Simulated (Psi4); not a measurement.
# SiHClO (SMILES O[Si]Cl): TPSS/def2-QZVPD (density fitting, sweep point 6)

What is the vertical singlet–triplet gap of SiHClO at TPSS/def2-QZVPD (density fitting, sweep point 6)? The job is set up through a Python script.

The results are computed with Psi4 1.11.

## (1) The structure to begin with

SiHClO: 4 atoms, total charge 0, spin state singlet. SMILES: `O[Si]Cl`. Geometry: relaxed at PBE0-D4/def2-TZVP.

Bond lengths: O1–Si2 1.637 Å, Si2–Cl3 2.110 Å, O1–H4 0.963 Å. Angles: O1–Si2–Cl3 101.3°, Si2–O1–H4 120.4°.

## (2) The energy at TPSS/def2-QZVPD (density fitting, sweep point 6)

calc.py reads:

```python
import psi4

psi4.set_memory('1600 MB')
psi4.set_num_threads(1)
psi4.set_output_file('output.dat', False)

m = psi4.geometry("""
0 1
O     -0.911800     0.450200    -0.308700
Si    -0.434200    -0.789700     0.647000
Cl     1.662300    -0.701000     0.421400
H     -0.260800     0.980400    -0.780000
symmetry c1
""")

options = {'basis': 'def2-QZVPD', 'puream': True, 'scf_type': 'df', 'dft_radial_points': 99, 'dft_spherical_points': 590}
psi4.set_options(options)

e_tot, wfn = psi4.energy("tpss", molecule=m, return_wfn=True)
print(f'total energy {e_tot:.8f} hartree = {e_tot * 27.211386:.5f} eV')
for k, v in sorted(psi4.core.scalar_variables().items()):
    print(f'{k:45s} {v:18.10f}')
```

Launch:

```sh
$ python calc.py
```

output.dat:

```text
[...]
  Running in c1 symmetry.
[...]
  Nuclear repulsion =  131.427828239508216
[...]
  Multiplicity = 1
[...]
  Nalpha       = 20
  Nbeta        = 20
[...]
    Number of basis functions: 254
[...]
   @DF-RKS iter   1:  -825.44596031618300   -1.45377e-01   3.63498e-03 DIIS/ADIIS
[...]
   @DF-RKS iter   9:  -825.72022395928423   -1.79254e-07   6.43025e-07 DIIS
[...]
    Orbital Energies [Eh]
    ---------------------
    Doubly Occupied:
       1A   -100.986316     2A    -65.722250     3A    -18.919592
       4A     -9.241507     5A     -7.016613     6A     -7.013783
       7A     -7.012335     8A     -5.157392     9A     -3.534927
      10A     -3.532305    11A     -3.527337    12A     -0.972401
      13A     -0.765618    14A     -0.533355    15A     -0.422929
      16A     -0.349868    17A     -0.346360    18A     -0.303968
      19A     -0.296345    20A     -0.246158
[...]
  @DF-RKS Final Energy:  -825.72022395928423
   => Energetics <=
    Nuclear Repulsion Energy =            131.4278282395082158
    One-Electron Energy =               -1402.8584924357182899
    Two-Electron Energy =                 503.9083214209190373
    DFT Exchange-Correlation Energy =     -58.1978811839932604
    Empirical Dispersion Energy =           0.0000000000000000
    VV10 Nonlocal Energy =                  0.0000000000000000
    Total Energy =                       -825.7202239592842261
[...]
 Multipole Moments:
 ------------------------------------------------------------------------------------
     Multipole            Electronic (a.u.)      Nuclear  (a.u.)        Total (a.u.)
 ------------------------------------------------------------------------------------
 L = 1.  Multiply by 2.5417464519 to convert [e a0] to [Debye]
 Dipole X            :          1.7298341           -1.7990066           -0.0691725
 Dipole Y            :         -1.2772830            1.5691346            0.2918516
 Dipole Z            :          0.8930273           -1.1208639           -0.2278366
 Magnitude           :                                                    0.3766586
[...]
```

Standard output:

```text
total energy -825.72022396 hartree = -22468.99174 eV
CURRENT ENERGY                                   -825.7202239593
CURRENT REFERENCE ENERGY                         -825.7202239593
DD SOLVATION ENERGY                                 0.0000000000
DFT FUNCTIONAL TOTAL ENERGY                      -825.7202239593
DFT TOTAL ENERGY                                 -825.7202239593
DFT VV10 ENERGY                                     0.0000000000
DFT XC ENERGY                                     -58.1978811840
GRID ELECTRONS ALPHA                               19.9999997299
GRID ELECTRONS BETA                                19.9999997299
GRID ELECTRONS TOTAL                               39.9999994599
NUCLEAR REPULSION ENERGY                          131.4278282395
ONE-ELECTRON ENERGY                             -1402.8584924357
PCM POLARIZATION ENERGY                             0.0000000000
PE ENERGY                                           0.0000000000
SCF ITERATION ENERGY                             -825.7202239593
SCF ITERATIONS                                      9.0000000000
SCF TOTAL ENERGY                                 -825.7202239593
TWO-ELECTRON ENERGY                               503.9083214209
XC GRID RADIAL POINTS                              99.0000000000
XC GRID SPHERICAL POINTS                          590.0000000000
XC GRID TOTAL POINTS                           227397.0000000000
```

Wall time 37 s (1 thread of Intel Xeon 6975P-C (Granite Rapids), shared host); peak memory 1.2 GiB.

## (3) The triplet, same level

calc.py reads:

```python
import psi4

psi4.set_memory('1600 MB')
psi4.set_num_threads(1)
psi4.set_output_file('psi4.out', False)

mol = psi4.geometry("""
0 3
O     -0.911800     0.450200    -0.308700
Si    -0.434200    -0.789700     0.647000
Cl     1.662300    -0.701000     0.421400
H     -0.260800     0.980400    -0.780000
symmetry c1
""")

psi4.set_options({
    'reference': 'uks',
    'puream': True,
    'scf_type': 'df',
    'dft_radial_points': 99,
    'dft_spherical_points': 590,
    'maxiter': 150,
})

E = psi4.energy("tpss/def2-QZVPD")
print(f'total energy {E:.8f} hartree = {E * 27.211386:.5f} eV')
for k, v in sorted(psi4.core.scalar_variables().items()):
    print(f'{k:45s} {v:18.10f}')
```

Launch:

```sh
$ python calc.py
```

psi4.out:

```text
[...]
  Running in c1 symmetry.
[...]
  Nuclear repulsion =  131.427828239508216
[...]
  Multiplicity = 3
[...]
  Nalpha       = 21
  Nbeta        = 19
[...]
    Number of basis functions: 254
[...]
   @DF-UKS iter   1:  -825.33264624650860   -3.20629e-02   3.65017e-03 ADIIS/DIIS
[...]
   @DF-UKS iter  10:  -825.61796084311754   -1.65606e-07   7.47710e-07 DIIS
[...]
   @S^2 Observed:                2.002607023E+00
[...]
    Orbital Energies [Eh]
    ---------------------
    Alpha Occupied:
       1A   -101.001804     2A    -65.742305     3A    -18.910250
       4A     -9.255429     5A     -7.033939     6A     -7.026084
       7A     -7.025807     8A     -5.177486     9A     -3.554542
      10A     -3.551535    11A     -3.551502    12A     -0.967414
      13A     -0.777302    14A     -0.538070    15A     -0.434347
      16A     -0.354368    17A     -0.345417    18A     -0.307184
      19A     -0.306982    20A     -0.292282    21A     -0.144030
    Alpha Virtual:
      22A     -0.051631    23A     -0.025227    24A     -0.000158
      25A      0.014479    26A      0.026567    27A      0.029235
[...]
  @DF-UKS Final Energy:  -825.61796084311754
   => Energetics <=
    Nuclear Repulsion Energy =            131.4278282395082158
    One-Electron Energy =               -1402.4316438141340768
    Two-Electron Energy =                 503.6043298787883487
    DFT Exchange-Correlation Energy =     -58.2184751472801096
    Empirical Dispersion Energy =           0.0000000000000000
    VV10 Nonlocal Energy =                  0.0000000000000000
    Total Energy =                       -825.6179608431175438
[...]
 Multipole Moments:
 ------------------------------------------------------------------------------------
     Multipole            Electronic (a.u.)      Nuclear  (a.u.)        Total (a.u.)
 ------------------------------------------------------------------------------------
 L = 1.  Multiply by 2.5417464519 to convert [e a0] to [Debye]
 Dipole X            :          1.6868291           -1.7990066           -0.1121775
 Dipole Y            :         -1.4318519            1.5691346            0.1372827
 Dipole Z            :          1.0196444           -1.1208639           -0.1012196
 Magnitude           :                                                    0.2041464
[...]
```

The script printed:

```text
total energy -825.61796084 hartree = -22466.20902 eV
CURRENT ENERGY                                   -825.6179608431
CURRENT REFERENCE ENERGY                         -825.6179608431
DD SOLVATION ENERGY                                 0.0000000000
DFT FUNCTIONAL TOTAL ENERGY                      -825.6179608431
DFT TOTAL ENERGY                                 -825.6179608431
DFT VV10 ENERGY                                     0.0000000000
DFT XC ENERGY                                     -58.2184751473
GRID ELECTRONS ALPHA                               20.9999997108
GRID ELECTRONS BETA                                18.9999997143
GRID ELECTRONS TOTAL                               39.9999994251
NUCLEAR REPULSION ENERGY                          131.4278282395
ONE-ELECTRON ENERGY                             -1402.4316438141
PCM POLARIZATION ENERGY                             0.0000000000
PE ENERGY                                           0.0000000000
SCF ITERATION ENERGY                             -825.6179608431
SCF ITERATIONS                                     10.0000000000
SCF TOTAL ENERGY                                 -825.6179608431
TWO-ELECTRON ENERGY                               503.6043298788
XC GRID RADIAL POINTS                              99.0000000000
XC GRID SPHERICAL POINTS                          590.0000000000
XC GRID TOTAL POINTS                           227397.0000000000
```

Run time: 66 s. Hardware: 1 thread of Intel Xeon 6975P-C (Granite Rapids), shared host; peak memory 1.2 GiB.

## (4) Summary of results

At TPSS/def2-QZVPD (density fitting, sweep point 6):

| quantity | value |
| --- | --- |
| singlet: total energy | -825.72022 Eh |
| singlet: dipole moment | 0.96 D |
| singlet: HOMO energy | -6.70 eV |
| singlet: LUMO energy | -2.86 eV |
| singlet: HOMO–LUMO gap | 3.84 eV |
| triplet: total energy | -825.61796 Eh |
| triplet: dipole moment | 0.52 D |
| triplet: HOMO energy (highest over α and β) | -3.92 eV |
| triplet: ⟨S²⟩ | 2.003 |
| vertical energy of the triplet above the singlet | 2.783 eV |

In words: At this shape the triplet lies 2.78 eV (64 kcal/mol) above the singlet.
